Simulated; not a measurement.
## Interlayer binding energy of 2H WSe2 at several levels of theory

No measured value is used here.

```
level (code)           value (meV/Å²)  cell (Å³/atom)
---------------------  --------------  --------------
LDA                     13.4           19.54
PBE                        ?           24.27
PBEsol                     ?           20.43
PBE-D3(BJ)              37.0           19.84
PBE-D4                  31.1           19.91
rVV10                   28.7           21.37
r²SCAN                   5.0           21.76
r²SCAN+rVV10            23.0           20.66
PBE0-D4                    ?           19.47
```

Question: Fill in the missing entries.

Answer: 
- PBE, value (meV/Å²): 0.6
- PBEsol, value (meV/Å²): 4.5
- PBE0-D4, value (meV/Å²): 34.4

Density-functional levels without +SOC have no spin–orbit coupling. LDA: LDA has no dispersion term either, though it tends to give short spacings of layers, chains or molecules. PBE, PBEsol, r²SCAN: the cell comes from a level without a dispersion term, which matters for the spacing of layers, chains or molecules. Each level is taken at its own relaxed cell. The program's density-functional and Hartree–Fock values are scalar-relativistic unless marked +SOC, with PAW data made under PBE.
